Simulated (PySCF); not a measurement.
**BPH6 (SMILES [BH3-][PH3+]) at CCSD(T)/def2-SVPD**

What is the energy change on altering one bond length of BPH6 at CCSD(T)/def2-SVPD? Input form: a Python script.

Program for the calculation: PySCF 2.14.0.

2 further runs of the same task are left out: 2 set aside as unsound or not needed.

## 1. The structure to begin with

BPH6: 8 atoms, total charge 0, spin state singlet. SMILES: `[BH3-][PH3+]`. The shape is that of a PBE0-D4/def2-TZVP optimisation.

Bond lengths: B1–P2 1.910 Å, B1–H3 1.209 Å, B1–H4 1.209 Å, B1–H5 1.209 Å, P2–H6 1.408 Å, P2–H7 1.409 Å, P2–H8 1.408 Å. Some angles: B1–P2–H6 118.0°, B1–P2–H7 118.1°, B1–P2–H8 118.0°, P2–B1–H3 103.8°, P2–B1–H4 103.8°, P2–B1–H5 103.8°, H6–P2–H7 99.7°, H6–P2–H8 99.7°, H7–P2–H8 99.7°, H3–B1–H4 114.5°.

## 2. The energy at CCSD(T)/def2-SVPD

input.py

```python
from pyscf import gto, scf, cc

mol = gto.M(
    atom=[
    ('B', (-0.556100, 0.227200, -0.914000)),
    ('P', (0.433900, -0.181600, 0.667700)),
    ('H', (-1.693400, 0.343100, -0.520100)),
    ('H', (-0.367800, -0.730200, -1.628000)),
    ('H', (-0.055500, 1.254200, -1.309900)),
    ('H', (0.418800, 0.755700, 1.718800)),
    ('H', (1.823100, -0.380300, 0.547100)),
    ('H', (0.089200, -1.345200, 1.382600)),
],
    spin=0,
    verbose=3,
    max_memory=1860,
    basis='def2-svpd',
    charge=0,
)

myscf = scf.RHF(mol)
myscf.conv_tol = 1e-10
myscf.kernel()
if not myscf.converged:
    myscf = myscf.newton().run(myscf.mo_coeff, myscf.mo_occ)

mycc = cc.CCSD(myscf, frozen=6)
mycc.kernel()
e_t = mycc.ccsd_t()
e_tot = mycc.e_tot + e_t
print('E(%s) = %.9f' % ('CCSD(T)', e_tot))
```

On the command line:

```
$ OMP_NUM_THREADS=1 python input.py
```

Standard output:

```text
converged SCF energy = -368.756278308243
E(CCSD) = -369.0615191539754  E_corr = -0.3052408457325298
CCSD(T) correction = -0.00883094410358551
E(CCSD(T)) = -369.070350098
```

It took 16 s on 1 thread of Arm Neoverse V2, shared host; peak memory 0.44 GiB.

## 3. The distorted shape, same level

geometry.xyz

```xyz
8
BH6P
B     -0.706277    -0.080894    -0.795232
P      0.283723    -0.489694     0.786468
H     -1.843577     0.035006    -0.401332
H     -0.517977    -1.038294    -1.509232
H     -0.055500     1.254200    -1.309900
H      0.268623     0.447606     1.837568
H      1.672923    -0.688394     0.665868
H     -0.060977    -1.653294     1.501368
```

input.py

```python
from pyscf import gto, scf, cc

system = gto.Mole()
system.atom = 'geometry.xyz'
system.max_memory = 1860
system.verbose = 3
system.basis = 'def2-svpd'
system.build()

mf = scf.RHF(system)
mf.conv_tol = 1e-10
mf.kernel()
if not mf.converged:
    mf = mf.newton().run(mf.mo_coeff, mf.mo_occ)

mycc = cc.CCSD(mf, frozen=6)
mycc.kernel()
e_t = mycc.ccsd_t()
e_final = mycc.e_tot + e_t
print(f'total energy: {e_final:.8f} hartree')
```

On the command line:

```
$ OMP_NUM_THREADS=1 python input.py
```

Standard output:

```text
converged SCF energy = -368.72580700939
E(CCSD) = -369.0325511729968  E_corr = -0.3067441636067434
CCSD(T) correction = -0.00933304812256374
total energy: -369.04188422 hartree
```

Wall time 15 s (1 thread of Arm Neoverse V2, shared host); peak memory 0.44 GiB.

## 4. What came out

At CCSD(T)/def2-SVPD, 6 core orbitals frozen:

```
                                                         quantity          value
                                        first shape: total energy  -369.07035 Eh
                first shape: dipole moment (Hartree–Fock density)         4.40 D
                 first shape: HOMO energy (Hartree–Fock orbitals)      -11.88 eV
                 first shape: LUMO energy (Hartree–Fock orbitals)        2.15 eV
               first shape: HOMO–LUMO gap (Hartree–Fock orbitals)       14.03 eV
         first shape: correlation energy (6 core orbitals frozen)     -314.1 mEh
                                      first shape: (T) correction      -8.83 mEh
                                       first shape: T1 diagnostic          0.011
                                    distorted shape: total energy  -369.04188 Eh
            distorted shape: dipole moment (Hartree–Fock density)         4.77 D
             distorted shape: HOMO energy (Hartree–Fock orbitals)      -10.48 eV
             distorted shape: LUMO energy (Hartree–Fock orbitals)        2.20 eV
           distorted shape: HOMO–LUMO gap (Hartree–Fock orbitals)       12.68 eV
     distorted shape: correlation energy (6 core orbitals frozen)     -316.1 mEh
                                  distorted shape: (T) correction      -9.33 mEh
                                   distorted shape: T1 diagnostic          0.013
energy change with the B1–H5 bond stretched from 1.209 to 1.572 Å       0.775 eV
```

In words: With the B1–H5 bond stretched from 1.209 to 1.572 Å the energy rises by 0.77 eV (74.7 kJ/mol). The first shape isn't relaxed at this level, so the change isn't measured from a minimum. Mulliken charges (first shape) of the mean-field density run from -0.49 on B1 to +0.20 on H7; in a basis this large or diffuse they mean little. The triples (first shape) make up 2.8 % of the correlation energy. Mulliken charges (distorted shape) of the mean-field density run from -0.38 on B1 to +0.21 on H7; in a basis this large or diffuse they mean little. The triples (distorted shape) make up 3.0 % of the correlation energy.
